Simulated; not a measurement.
**H5PSi: ladder of basis sets from a Python script**

How does the energy of H5PSi converge with the basis? Aim: a ladder of basis sets, for H5PSi, run from a script.

All numbers are computed with the Python package of the program. The levels of theory stand in the script.

### 1 The structure

Bond lengths: Si1–P2 2.234 Å, Si1–H3 1.462 Å, Si1–H4 1.462 Å, Si1–H5 1.465 Å, P2–H6 1.383 Å, P2–H7 1.383 Å. Angles: Si1–P2–H6 95.7°, Si1–P2–H7 95.8°, H6–P2–H7 92.2°, P2–Si1–H3 106.9°, P2–Si1–H4 106.8°, P2–Si1–H5 113.1°, H3–Si1–H4 111.1°, H3–Si1–H5 109.5°, H4–Si1–H5 109.5°.

No structure file is read: the coordinates are typed or built in the script.

### 2 The script

File h5psi.py:

```python
"""Basis-set convergence for H5PSi."""

import dft as az
from ase import Atoms


def main() -> None:
    atoms = Atoms(["Si", "P", "H", "H", "H", "H", "H"], positions=[
        [-0.64083, -0.36155, -0.39592],
        [1.06131, -0.00912, 1.00768],
        [-1.8255, -0.60294, 0.42634],
        [-0.29892, -1.54433, -1.18463],
        [-0.89051, 0.76891, -1.29366],
        [0.66468, 1.26024, 1.38712],
        [1.92976, 0.48879, 0.05306],
    ])
    h5psi = az.Crystal.molecule_from_ase(atoms)

    calculation = h5psi.calculation().correlation("mp2")

    energies = {}
    for basis in ["cc-pVDZ", "cc-pVTZ"]:
        summary = calculation.basis(gaussian=basis).run().report
        size = summary["n_frozen"] + summary["n_occupied"][0] + summary["n_virtual"][0]
        energies[basis] = (summary["reference_energy_ev"] / 27.211386246, summary["free_energy_ev"] / 27.211386246)
        print(f"{basis:14s} {size:4d} orbitals  reference {energies[basis][0]:14.6f} Ha  total {energies[basis][1]:14.6f} Ha")

    # two-point extrapolation: the basis-set error of the correlation energy falls as X^-3
    small, large = (energies[b][1] - energies[b][0] for b in ("cc-pVDZ", "cc-pVTZ"))
    limit = (3 ** 3 * large - 2 ** 3 * small) / (3 ** 3 - 2 ** 3)
    print(f"correlation energy: {small:.6f} and {large:.6f} Ha, extrapolated {limit:.6f} Ha")
    print(f"share caught by the larger set: {100 * large / limit:.1f} %")


if __name__ == "__main__":
    main()
```

### 3 Running it

Started as:

```bash
python h5psi.py
```

What it wrote:

```text
cc-pVDZ          61 orbitals  reference    -632.570246 Ha  total    -632.803035 Ha
cc-pVTZ         138 orbitals  reference    -632.603350 Ha  total    -632.895832 Ha
correlation energy: -0.232788 and -0.292482 Ha, extrapolated -0.317616 Ha
share caught by the larger set: 92.1 %
```

It took 2.1 s on 1 thread of Arm Neoverse V2, shared host; peak memory 0.27 GiB.

Lines on the test bed's own set-up are left out of the output.

### 4 The runs side by side

From the records of these 2 runs:

| run | basis | energy (eV) | iterations in all | CPU time (s) |
| --- | --- | --- | --- | --- |
| 1 | cc-pVDZ | -17219.4478 | 10 | 0.37 |
| 2 | cc-pVTZ | -17221.9729 | 12 | 1.3 |

Correlation energies (total less mean field):

| basis | correlation (eV) | share of the last | miss against the last (eV) | CPU time (s) |
| --- | --- | --- | --- | --- |
| cc-pVDZ | -6.334 | 79.6 % | +1.624 | 0.37 |
| cc-pVTZ | -7.959 | 100.0 % | +0.000 | 1.3 |

### 5 Summary of results

```
                       quantity         value
extrapolated correlation energy  -0.317616 Ha
                  runs compared             2
   correlation energy, last run     -7.959 eV
```

What this shows: Against cc-pVDZ: cc-pVTZ -92.8 mHa. The last step alone is -92.80 mHa. Notes:
- The drop along the ladder measures the basis error, and is no property of the molecule.
- The geometry is a force-field or estimated start, not a minimum of this method, and the last set is no limit. Much of the fall in a total is atomic energy, which cancels in bond and reaction energies.
- Inner cores stay frozen, so this is valence correlation.
- For Al to Cl the sets with a tight d function, cc-pV(X+d)Z, are usual.
- An extrapolation from small basis sets is rough.
